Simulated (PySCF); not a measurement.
Donors bound to In(H)3. Isolated molecules, 0 K electronic values unless said otherwise. One relaxed conformer stands for each flexible species; it need not be the lowest. Strings in code marks are SMILES. In the def2 sets, heavy atoms carry core potentials. All members: neutral, multiplicity 1. Level: B3LYP-D3(BJ)/def2-TZVP // PBE0-D4/def2-SVP (PySCF), beside PBE-D3(BJ)/def2-TZVP // PBE0-D4/def2-SVP (PySCF) at the same geometries. B3LYP has the VWN-RPA correlation part, as in Gaussian.  Orbital energies are measured against the vacuum level.

| species | LUMO, PBE (eV) | LUMO, B3LYP-D3(BJ) (eV) |
|---|---|---|
| `[InH3]` | -2.65 | -2.20 |
| `c1ccncc1` | -1.78 | withheld |
| [In(H)3(H2O)] | -1.71 | -1.25 |
| [In(H)3(CH3CN)] | -1.45 | -0.63 |
| [In(H)3(O(CH3)2)] | -1.16 | -0.63 |
| `C#N` | -0.93 | -0.08 |

Fit y = a + b·x, y being the LUMO at the first level, to the 5 complete rows by least squares, with x = the PBE value in eV. Give a, b and the rms residual, and predict the withheld value.

Means of the 5 rows: x̄ = -1.58, ȳ = -0.958 eV. Σ(x − x̄)² = 1.7776 and Σ(x − x̄)(y − ȳ) = 2.118, so b = 1.191 and a = ȳ − b·x̄ = 0.924 eV. The rms residual is 0.134 eV. At x = -1.78 the line gives -1.20 eV. The run for `c1ccncc1` gave -1.04 eV, so the line is off by 0.16 eV, within twice the rms residual.

Codes: PySCF.
